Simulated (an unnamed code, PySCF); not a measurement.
Dimer: H2O (SMILES O) (first 3 atoms) with CH5N (SMILES CN); geometry from B3LYP-D3(BJ)/def2-TZVP, rigid monomers moved along the line of their centres of mass till H2···N5 is 1.73 Å.
(charge 0, multiplicity 1):
```xyz
10

O      0.036     0.487     0.461
H     -0.301     0.527     1.380
H     -0.521    -0.152     0.008
C      0.358    -0.363     3.633
N     -0.577     0.624     3.081
H      1.342    -0.203     3.192
H      0.031    -1.363     3.346
H      0.455    -0.333     4.724
H     -0.297     1.565     3.332
H     -1.511     0.485     3.447
```

Counterpoise-corrected where a basis set is named; no monomer relaxation. Rows marked so take none.

Frozen-core correlation. Rows in 3-21G carry no dispersion term and start afresh at each structure.

Codes used: the unnamed code with Gaussian orbitals; PySCF for 3-21G rows, the dispersion terms.

```json
[
 {"level": "HF/3-21G (no counterpoise)", "interaction energy (kJ/mol)": "-40.2"},
 {"level": "PBE-D3(BJ)/def2-TZVPPD", "interaction energy (kJ/mol)": "-31.9"},
 {"level": "B3LYP/3-21G (no counterpoise)", "interaction energy (kJ/mol)": "-52.7"},
 {"level": "B3LYP/def2-TZVPPD", "interaction energy (kJ/mol)": "-22.9"},
 {"level": "PBE0/def2-TZVPPD", "interaction energy (kJ/mol)": "-27.6"},
 {"level": "PBE0-D4/def2-TZVPPD", "interaction energy (kJ/mol)": "-30.8"},
 {"level": "wB97X-V/def2-TZVPPD", "interaction energy (kJ/mol)": "-27.1"},
 {"level": "MP2/aug-cc-pVDZ", "interaction energy (kJ/mol)": "-22.9"},
 {"level": "SCS-MP2/aug-cc-pVTZ", "interaction energy (kJ/mol)": "(withheld)"}
]
```

### Question
What belongs in the gaps?

### Answer

- SCS-MP2/aug-cc-pVTZ, interaction energy (kJ/mol): -21.5
